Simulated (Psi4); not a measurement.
**C2H2S (ethenethione) at HSE06/def2-TZVP**

What is the vertical ionisation energy of C2H2S (ethenethione) at HSE06/def2-TZVP? 

The results are computed with Psi4 1.11.

### 1 The system as given

C2H2S: 5 atoms, total charge 0, spin state singlet. As SMILES, `C=C=S`. Geometry: relaxed at PBE0-D4/def2-TZVP.

Bond lengths: C1–C2 1.303 Å, C2–S3 1.551 Å, C1–H4 1.084 Å, C1–H5 1.084 Å. Angles: C1–C2–S3 180.0°, C2–C1–H4 120.5°, C2–C1–H5 120.5°, H4–C1–H5 118.9°.

### 2 A single-point energy at HSE06/def2-TZVP

Input file c2h2s.xyz:

```xyz
5
C2H2S
C      0.548210    -0.249340     0.104130
C     -0.620590     0.282310    -0.117960
S     -2.011740     0.915010    -0.382210
H      1.399960     0.016540    -0.510810
H      0.684170    -0.964520     0.906870
```

Input file c2h2s.py:

```python
import psi4

psi4.set_memory('2200 MB')
psi4.set_num_threads(1)
psi4.set_output_file('output.dat', False)

with open('c2h2s.xyz') as f:
    atoms = ''.join(f.readlines()[2:])
m = psi4.geometry('0 1\n' + atoms + 'symmetry c1\nno_reorient\nno_com')

options = {'basis': 'def2-TZVP', 'puream': True, 'e_convergence': 1e-09, 'd_convergence': 1e-08, 'scf_type': 'pk', 'dft_radial_points': 99, 'dft_spherical_points': 590}
psi4.set_options(options)

energy_value, wavefunction = psi4.energy("hse06", molecule=m, return_wfn=True)
psi4.oeprop(wavefunction, "DIPOLE", "MAYER_INDICES", "LOWDIN_CHARGES")
print(f'total energy {energy_value:.8f} hartree = {energy_value * 27.211386:.5f} eV')
```

Command:

```sh
$ python c2h2s.py
```

output.dat:

```text
[...]
  Running in c1 symmetry.
[...]
  Nuclear repulsion =   79.173432669101587
[...]
  Multiplicity = 1
[...]
  Nalpha       = 15
  Nbeta        = 15
[...]
    Number of basis functions: 111
[...]
   @RKS iter   1:  -474.90577635156461    6.70158e-02   8.70768e-03 DIIS/ADIIS
[...]
   @RKS iter  12:  -475.38382251576309   -3.43903e-11   2.36494e-09 DIIS
[...]
    Orbital Energies [Eh]
    ---------------------
    Doubly Occupied:
       1A    -89.032335     2A    -10.297511     3A    -10.220759
       4A     -8.004595     5A     -5.938298     6A     -5.937591
       7A     -5.932091     8A     -0.841056     9A     -0.744707
      10A     -0.525787    11A     -0.464807    12A     -0.434780
      13A     -0.363658    14A     -0.320417    15A     -0.228602
[...]
  @RKS Final Energy:  -475.38382251576309
   => Energetics <=
    Nuclear Repulsion Energy =             79.1734326691015866
    One-Electron Energy =                -810.1696764455331277
    Two-Electron Energy =                 284.0778389047476935
    DFT Exchange-Correlation Energy =     -28.4654176440791957
    Empirical Dispersion Energy =           0.0000000000000000
    VV10 Nonlocal Energy =                  0.0000000000000000
    Total Energy =                       -475.3838225157630859
[...]
 Multipole Moments:
 ------------------------------------------------------------------------------------
     Multipole            Electronic (a.u.)      Nuclear  (a.u.)        Total (a.u.)
 ------------------------------------------------------------------------------------
 L = 1.  Multiply by 2.5417464519 to convert [e a0] to [Debye]
 Dipole X            :         58.0840945          -57.7084375            0.3756570
 Dipole Y            :        -26.4191582           26.2482959           -0.1708623
 Dipole Z            :         11.0361213          -10.9647201            0.0714012
 Magnitude           :                                                    0.4188200
[...]
```

On the terminal:

```text
total energy -475.38382252 hartree = -12935.85269 eV
```

Run time: 45 s. Hardware: 1 thread of AMD EPYC 7R43 (Zen 3), shared host; peak memory 1 GiB.

### 3 The doublet cation: energy and forces at UHSE06/def2-TZVP

Input file calc.in:

```
memory 2200 mb

molecule molecule1 {
  1 2
  C      0.548210    -0.249340     0.104130
  C     -0.620590     0.282310    -0.117960
  S     -2.011740     0.915010    -0.382210
  H      1.399960     0.016540    -0.510810
  H      0.684170    -0.964520     0.906870
  units angstrom
  symmetry c1
  no_reorient
  no_com
}

set {
  basis                def2-TZVP
  reference            uks
  puream               true
  e_convergence        1e-09
  d_convergence        1e-08
  scf_type             pk
  dft_radial_points    99
  dft_spherical_points 590
  maxiter              100
}

E = gradient('hse06')
print_variables()
```

Command:

```sh
$ psi4 -i calc.in -o calc.out -n 1
```

calc.out:

```text
[...]
  Running in c1 symmetry.
[...]
  Nuclear repulsion =   79.173432669101587
[...]
  Multiplicity = 2
[...]
  Nalpha       = 15
  Nbeta        = 14
[...]
    Number of basis functions: 111
[...]
   @UKS iter   1:  -474.67793568012320    2.94857e-01   7.48794e-03 DIIS/ADIIS
[...]
   @UKS iter  14:  -475.05837295320913   -4.37694e-12   7.35975e-09 DIIS
[...]
   @S^2 Observed:                7.805238443E-01
[...]
    Orbital Energies [Eh]
    ---------------------
    Alpha Occupied:
       1A    -89.342064     2A    -10.564186     3A    -10.515539
       4A     -8.309087     5A     -6.245820     6A     -6.240224
       7A     -6.239275     8A     -1.118865     9A     -1.030555
      10A     -0.790821    11A     -0.722294    12A     -0.707557
      13A     -0.644185    14A     -0.582210    15A     -0.526318
    Alpha Virtual:
      16A     -0.344308    17A     -0.274826    18A     -0.168228
      19A     -0.141597    20A     -0.090213    21A     -0.078308
      22A     -0.018963    23A     -0.005555    24A      0.004918
      25A      0.020952    26A      0.047232    27A      0.051385
[...]
  @UKS Final Energy:  -475.05837295320913
   => Energetics <=
    Nuclear Repulsion Energy =             79.1734326691015866
    One-Electron Energy =                -801.7801618141567133
    Two-Electron Energy =                 275.7659426461225394
    DFT Exchange-Correlation Energy =     -28.2175864542764998
    Empirical Dispersion Energy =           0.0000000000000000
    VV10 Nonlocal Energy =                  0.0000000000000000
    Total Energy =                       -475.0583729532091297
[...]
 Multipole Moments:
 ------------------------------------------------------------------------------------
     Multipole            Electronic (a.u.)      Nuclear  (a.u.)        Total (a.u.)
 ------------------------------------------------------------------------------------
 L = 1.  Multiply by 2.5417464519 to convert [e a0] to [Debye]
 Dipole X            :         56.5381763          -57.7084375           -1.1702612
 Dipole Y            :        -25.7160210           26.2482959            0.5322749
 Dipole Z            :         10.7423941          -10.9647201           -0.2223260
 Magnitude           :                                                    1.3047056
[...]
  -Total Gradient:
     Atom            X                  Y                   Z
    ------   -----------------  -----------------  -----------------
       1       -0.022463891631     0.010223242262    -0.004279974153
       2        0.058038710532    -0.026396830162     0.011026826257
       3       -0.030473381949     0.013857906759    -0.005786766222
       4       -0.004107797836    -0.000971741652     0.002598471836
       5       -0.000998706867     0.003289736374    -0.003559531058
[...]
```

Wall time 76 s (1 thread of AMD EPYC 7R43 (Zen 3), shared host); peak memory 1 GiB.

### 4 Summary of results

Level: HSE06/def2-TZVP.

| quantity | value |
| --- | --- |
| singlet C2H2S: total energy | -475.38382 Eh |
| singlet C2H2S: dipole moment | 1.06 D |
| singlet C2H2S: HOMO energy | -6.22 eV |
| singlet C2H2S: LUMO energy | -2.53 eV |
| singlet C2H2S: HOMO–LUMO gap | 3.69 eV |
| doublet cation: total energy | -475.05837 Eh |
| doublet cation: HOMO energy (highest over α and β) | -14.32 eV |
| doublet cation: LUMO energy (lowest over α and β) | -11.48 eV |
| doublet cation: ⟨S²⟩ | 0.781 |
| doublet cation: largest force on an atom | 3.327 eV/Å |
| vertical ionisation energy (to the doublet cation) | 8.856 eV |

In words: Removing an electron at fixed nuclei costs 8.86 eV (204 kcal/mol). −ε(HOMO) before ionisation, 6.22 eV, is 2.64 eV below this ionisation energy.
